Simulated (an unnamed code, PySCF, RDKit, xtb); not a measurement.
**CH3BN: a search for the lowest isomer**

Given the formula CH3BN (odd number of electrons) and nothing else, which arrangement of the atoms is the most stable in the gas at 298.15 K, and what are its properties?

Plan: many cheap relaxations first (GFN2-xTB), then density-functional screening, relaxation at r2SCAN-D4/def2-SVP, vibrations and a final energy. The numbers are computed, not measured.

3 further runs of the same task are left out: 3 that didn't finish.

## 1. Candidates

A program enumerates the bonding patterns with one Lewis structure each (two rings at most, one unusual centre or charged pair), with their diastereomers. O–O, O–halogen and N–halogen bonds and N–N–N chains are not drawn. That gives 27 candidates.

c022 [BH-]1=[C][NH2+]1; c029 [CH2]B=N; c054 [B]1CN1; c075 [BH]N=C; c109 CB=[N]; c131 [B]=CN; c164 [B]=[NH+][CH2-]; c199 [C]#[B-][NH3+]; c204 B=[C]N; c206 [CH2+][BH-]=[N]; c261 BN=[CH]; c282 [BH3-][N+]#[C]; c337 B1[CH]N1; c426 [B]=NC; c455 [BH2-]1[CH+][N]1; c469 [BH2-]1[C]=[NH+]1; c570 [B]1[CH-][NH2+]1; c633 [CH]=BN; c656 [BH]C=N; c691 BC=[N]; c742 [BH3-][C+]=[N]; c744 B[C]=N; c759 [B]C[NH]; c802 [CH+]=[BH-][NH]; c923 [BH][NH+]=[CH-]; c949 B1C[N]1; c958 [B]=[C-][NH3+].

Candidates are built by distance geometry, with a force field where one applies, in up to four conformers (letters a to d). 10 starts with atoms placed at random are added, to find patterns that the rules miss.

## 2. Cheap relaxation of all starts

All 37 starts are relaxed the same way. One of them, c853 (atoms placed at random), in full:

The input, start.xyz:

```xyz
6
c853
C      0.334340    -0.114950    -0.893280
B      0.124810     1.574160     0.340920
N     -0.449260     1.444540    -1.403310
H     -0.606280     0.548150     0.450480
H      1.207610     0.983750     0.402890
H      0.558820     0.394800     1.258770
```

On the command line:

```console
$ xtb start.xyz --gfn 2 --opt --uhf 1
```

Standard output:

```text
* xtb version 6.7.1
   ID    Z sym.   atoms
    1    6 C      1
    2    5 B      2
    3    7 N      3
    4    1 H      4-6

           -------------------------------------------------
          |                Calculation Setup                |
           -------------------------------------------------

          program call               : xtb start.xyz --gfn 2 --opt --uhf 1
          coordinate file            : start.xyz
          omp threads                :                     1

molecular fragmentation (1/2 indicates fragments):
111122
# atoms in fragment 1/2:     4     2
 fragment masses (1/2) :       37.84        2.02
CMA distance (Bohr)    :   3.408
constraining FC (au)   :  0.0500

           -------------------------------------------------
          |                 G F N 2 - x T B                 |
           -------------------------------------------------

      * Hamiltonian:
        H0-scaling (s, p, d)           1.850000    2.230000    2.230000
        zeta-weighting                 0.500000
      * Dispersion:
        s8                             2.700000
        a1                             0.520000
        a2                             5.000000
        s9                             5.000000
      * Repulsion:
        kExp                           1.500000    1.000000
        rExp                           1.000000
      * Coulomb:
        alpha                          2.000000
        third order                    shell-resolved
        anisotropic                    true
        a3                             3.000000
        a5                             4.000000
        cn-shift                       1.200000
        cn-exp                         4.000000
        max-rad                        5.000000

[... 16 lines left out ...]
          :  -> SCF convergence          0.1000000E-05 Eh   :
[... 13 lines left out ...]
   *** convergence criteria satisfied after 34 iterations ***
[... 59 lines left out ...]
          :   energy convergence         0.5000000E-05 Eh   :
[... 27 lines left out ...]
 * total energy  :    -7.2959368 Eh     change        0.1199041E-12 Eh
[... 33 lines left out ...]
 * total energy  :    -7.5086357 Eh     change       -0.8471279E-01 Eh
[... 33 lines left out ...]
 * total energy  :    -7.5640054 Eh     change       -0.3092045E-01 Eh
[... 33 lines left out ...]
 * total energy  :    -7.6459776 Eh     change       -0.4522712E-01 Eh
[... 33 lines left out ...]
 * total energy  :    -7.6630014 Eh     change        0.6074171E-02 Eh
[... 33 lines left out ...]
 * total energy  :    -7.6850067 Eh     change       -0.1842098E-02 Eh
[... 33 lines left out ...]
 * total energy  :    -7.6858213 Eh     change       -0.2096169E-02 Eh
[... 33 lines left out ...]
 * total energy  :    -7.6882172 Eh     change       -0.4467729E-02 Eh
[... 33 lines left out ...]
 * total energy  :    -7.6899812 Eh     change       -0.1051780E-02 Eh
[... 33 lines left out ...]
 * total energy  :    -7.6930119 Eh     change       -0.9156450E-03 Eh
[... 44 lines left out ...]
 * total energy  :    -7.6937363 Eh     change       -0.1756520E-03 Eh
[... 33 lines left out ...]
 * total energy  :    -7.6938641 Eh     change       -0.1010406E-03 Eh
[... 33 lines left out ...]
 * total energy  :    -7.6939240 Eh     change       -0.2953659E-04 Eh
[... 35 lines left out ...]
 * total energy  :    -7.6939404 Eh     change       -0.4079963E-05 Eh
[... 7 lines left out ...]
 total energy gain   :        -0.3980036 Eh     -249.7510 kcal/mol
[... 47 lines left out ...]
          |                Final Singlepoint                |
[... 19 lines left out ...]
          :  -> wf. convergence          0.1000000E-03 e    :
[... 37 lines left out ...]
         :: total energy              -7.693940367323 Eh    ::
[... 37 lines left out ...]

 Mol. C6AA /au·bohr⁶  :        427.694133
 Mol. C8AA /au·bohr⁸  :      10422.979864
 Mol. α(0) /au        :         32.984204

Wiberg/Mayer (AO) data.
largest (>0.10) Wiberg bond orders for each atom

 ---------------------------------------------------------------------------
     #   Z sym  total        # sym  WBO       # sym  WBO       # sym  WBO
 ---------------------------------------------------------------------------
     1   6      3.008 --     3      2.632     2      0.150
     2   5      3.509 --     3      0.941     5      0.837     4      0.826
                             6      0.756     1      0.150
     3   7      3.648 --     1      2.632     2      0.941
     4   1      0.988 --     2      0.826
     5   1      0.990 --     2      0.837
     6   1      0.964 --     2      0.756
 ---------------------------------------------------------------------------

Topologies differ in total number of bonds
Writing topology from bond orders to xtbtopo.mol

molecular dipole:
                 x           y           z       tot (Debye)
 q only:        0.053       0.134       0.604
   full:        0.042       0.249       0.737       1.980
molecular quadrupole (traceless):
                xx          xy          yy          xz          yz          zz
 q only:        0.466       0.038       0.830       0.288       0.312      -1.296
  q+dip:        1.155       0.091       1.283       0.319      -0.476      -2.438
   full:        1.323      -0.135       1.860       0.332      -1.111      -3.182

           -------------------------------------------------
          |                Geometry Summary                 |
           -------------------------------------------------

      molecular mass/u    :       39.8522894
   center of mass at/Å    :        0.1339252       0.5648476      -0.7198309
  moments of inertia/u·Å² :        0.4093441E+01   0.4925170E+02   0.4971495E+02
rotational constants/cm⁻¹ :        0.4118206E+01   0.3422751E+00   0.3390858E+00

 * 5 selected distances

     #   Z          #   Z                                           value/Å
     1   6          3   7                                         1.1619120 (min)
     2   5          3   7                                         1.4543930 (max)
     2   5          4   1                                         1.1981906
     2   5          5   1                                         1.1957774
     2   5          6   1                                         1.2022796

 * 3 distinct bonds (by element types)

   Z      Z             #   av. dist./Å        max./Å        min./Å
   1 H    5 B           3     1.1987492     1.2022796     1.1957774
   5 B    7 N           1     1.4543930     1.4543930     1.4543930
   6 C    7 N           1     1.1619120     1.1619120     1.1619120

optimized geometry written to: xtbopt.xyz

           -------------------------------------------------
          | TOTAL ENERGY               -7.693940367323 Eh   |
          | GRADIENT NORM               0.000624847143 Eh/α |
          | HOMO-LUMO GAP               4.833419058790 eV   |
           -------------------------------------------------

------------------------------------------------------------------------
------------------------------------------------------------------------
 total:
```

## 3. Distinct minima at GFN2-xTB

36 of the 37 relaxations converged; 13 ended on a minimum already found. 23 distinct structures remain, the lowest 22 here:

| label | start | SMILES after | spin | energy (kcal/mol) | note |
| --- | --- | --- | --- | --- | --- |
| c075a | drawn | [BH]N=C | doublet | 0.0 |  |
| c261a | drawn | BN=[CH] | doublet | 11.9 |  |
| c206a | drawn and random | [CH2]B=N | doublet | 16.4 | bonds changed |
| c744a | drawn and random | B[C]=N | doublet | 18.6 |  |
| c426a | drawn | [B]=NC | doublet | 21.0 |  |
| c949a | drawn | B1C[N]1 | doublet | 26.7 |  |
| c802a | drawn and random | B1[CH]N1 | doublet | 32.6 | bonds changed |
| c455a | drawn | [BH2-]1[CH+][N]1 | doublet | 33.2 |  |
| c109a | drawn | CB=[N] | doublet | 35.7 |  |
| c742a | drawn | [BH3-][C+]=[N] | doublet | 37.5 |  |
| c204a | drawn | B=[C]N | doublet | 41.2 |  |
| c547 | random | BC=[N] | doublet | 43.8 |  |
| c054a | drawn | [B]1CN1 | doublet | 46.1 |  |
| c282a | drawn and random | [BH3-][N+]#[C] | doublet | 46.7 |  |
| c656a | drawn | [BH]C=N | doublet | 51.5 |  |
| c469a | drawn | [BH2-]1[C]=[NH+]1 | doublet | 51.6 |  |
| c164a | drawn | [B]=[NH+][CH2-] | doublet | 77.0 |  |
| c570a | drawn and random | [B]1[CH-][NH2+]1 | doublet | 83.5 |  |
| c022a | drawn | [BH-]1=[C][NH2+]1 | doublet | 85.7 |  |
| c131a | drawn | [B]=CN | doublet | 86.3 |  |
| c044 | random | [BH]1[C][N]1.[H][H] ‡ | doublet | 93.9 | fell apart |
| c040 | random and drawn | [C]#[B-][NH3+] | doublet | 134.0 |  |

‡ marks the bonded skeleton alone, with all bonds drawn single: no Lewis structure was assigned that passes a check against the bond lengths.

GFN2-xTB has no spin polarisation, so it can't rank spin states and is rough for open shells.

## 4. Second filter: single points

A choice of the minima (the low ones first, few conformers of a pattern, up to a cap) and the lowest that fell apart get a single point at r2SCAN-D4/def2-SVP on the tight-binding geometry, and one at HF/STO-3G for comparison. The first, c075a:

The input, input.yaml:

```yaml
crystal:
  periodic: [false, false, false]
  atoms:
    - symbol: C
      position_ang: [1.858592, 0.279657, 0.971548]
    - symbol: B
      position_ang: [0.962317, -1.564409, 2.512455]
    - symbol: "N"
      position_ang: [1.401655, -0.658205, 1.755612]
    - symbol: H
      position_ang: [0.560868, -2.380515, 3.197782]
    - symbol: H
      position_ang: [1.190877, 1.031308, 0.586030]
    - symbol: H
      position_ang: [2.902652, 0.300196, 0.708137]
basis:
  gaussian:
    orbitals: def2-SVP
magnetization:
  spin_polarized: true
  initial_magnetization: 1
hamiltonian:
  xc: {name: r2SCAN}
  dispersion: d4
scf:
  lower_state_search: off
```

On the command line:

```console
$ dft run input.yaml --threads 1 --pin off --max-ram 2610MiB --events-out events.jsonl --progress --plain --runs-dir runs
```

Standard output:

```text
Warning: RAYON_NUM_THREADS=1 ignored (pool sized by the plan → 1); use --threads N
Functional definition: r2SCAN
  name "r2SCAN"
  parameter k0 = 0.174
  parameter k1 = 0.065
  parameter a1 = 4.9479
  exchange = r2scan_x(k0 = k0, k1 = k1, a1 = a1)
  correlation = r2scan_c
these checks for a lower state are left out or cut short: stability, starts, cluster_reference, orbital_swaps, neighbouring_geometries, increment
658 factors; their error is unknown
mean field evaluation 1: about -3240.5491 eV, gradient 3.5e1 eV
mean field evaluation 2: about -3217.7218 eV, gradient 7.3e1 eV
mean field evaluation 4: about -3246.2783 eV, gradient 3.0e0 eV
mean field evaluation 8: about -3246.3461 eV, gradient 1.6e-1 eV
mean field evaluation 16: about -3246.3231 eV, gradient 5.8e-4 eV
mean field -3246.32308649 eV, -119.3001729916 hartree, gradient 4.9e-6 eV, S^2 0.770084; 0 other end points of the search recorded, 0 dependent functions left out
reference -3246.32309649 eV, -119.3001733590 hartree; 11, 10 occupied and 46, 47 virtual orbitals, 658 factors
Total energy: -3246.34042657 eV, -119.3008102280 hartree
Checks for a lower state left out: stability, starts, cluster_reference, orbital_swaps, neighbouring_geometries, increment
```

Run time: 1.6 s. Hardware: 1 thread of Arm Neoverse V2, shared host.

Relative energies in kcal/mol, each column from its lowest structure that stays in one piece:

| label | SMILES | spin | GFN2-xTB | HF/STO-3G | r2SCAN-D4/def2-SVP |
| --- | --- | --- | --- | --- | --- |
| c206a | [CH2]B=N | doublet | 16.4 | 0.0 | 0.0 |
| c075a | [BH]N=C | doublet | 0.0 | 3.6 | 6.1 |
| c261a | BN=[CH] | doublet | 11.9 | 16.2 | 18.5 |
| c744a | B[C]=N | doublet | 18.6 | 34.0 | 21.3 |
| c426a | [B]=NC | doublet | 21.0 | 17.1 | 26.8 |
| c949a | B1C[N]1 | doublet | 26.7 | 36.0 | 34.1 |
| c802a | B1[CH]N1 | doublet | 32.6 | 34.5 | 34.5 |
| c109a | CB=[N] | doublet | 35.7 | 15.0 | 35.1 |
| c455a | [BH2-]1[CH+][N]1 | doublet | 33.2 | 40.5 | 41.0 |
| c742a | [BH3-][C+]=[N] | doublet | 37.5 | 77.4 | 58.4 |
| c044 | [BH]1[C][N]1.[H][H] ‡ | doublet | 93.9 | 83.8 | 71.9 |

‡ marks the bonded skeleton alone, with all bonds drawn single: no Lewis structure was assigned that passes a check against the bond lengths.

## 5. Outcome

| quantity | value |
| --- | --- |
| outcome | no ranking |

What this shows: No relaxation at the density-functional level finished. The search gives no answer.
